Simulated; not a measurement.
CH$_{3}$F, charge +2, singlet, at a GFN2-xTB geometry of the parent state (a state made from the parent by changing its charge); SVWN5/cc-pVTZ run with an electronic-structure code.

Here is a job for the program.
Input:
```yaml
crystal:
  periodic: [false, false, false]
  atoms:
    - {symbol: C, position_ang: [-0.57309101, 0.08399228, 0.11214081]}
    - {symbol: F, position_ang: [0.70399105, -0.11149350, -0.09491786]}
    - {symbol: H, position_ang: [-0.84497230, -0.07079984, 1.16789950]}
    - {symbol: H, position_ang: [-0.87922493, 1.08154650, -0.33862623]}
    - {symbol: H, position_ang: [-1.17317612, -0.51125881, -0.64785744]}
basis:
  gaussian:
    orbitals: cc-pVTZ
hamiltonian:
  xc: {name: SVWN5}
total_charge: 2
```

Question: What does the program print? Leave out banner, timings and long lists.

Answer: 
```
Functional definition: SVWN5
490 factors; their error is unknown
mean field evaluation 1: about -3716.2883 eV, gradient 1.3e2 eV
mean field evaluation 2: about -3538.5196 eV, gradient 2.6e2 eV
mean field evaluation 4: about -3731.7261 eV, gradient 6.4e1 eV
mean field evaluation 8: about -3741.2007 eV, gradient 3.5e0 eV
mean field evaluation 16: about -3741.2115 eV, gradient 4.9e-5 eV
mean field evaluation 32: about -3739.2373 eV, gradient 2.6e0 eV
mean field -3741.21153939 eV, -137.4869881882 hartree, gradient 7.4e-6 eV, S^2 0.000000; 4 other end points of the search recorded, 0 dependent functions left out
reference -3741.21155574 eV, -137.4869887891 hartree; 8, 8 occupied and 94, 94 virtual orbitals, 490 factors
Total energy: -3741.21155574 eV, -137.4869887891 hartree
```
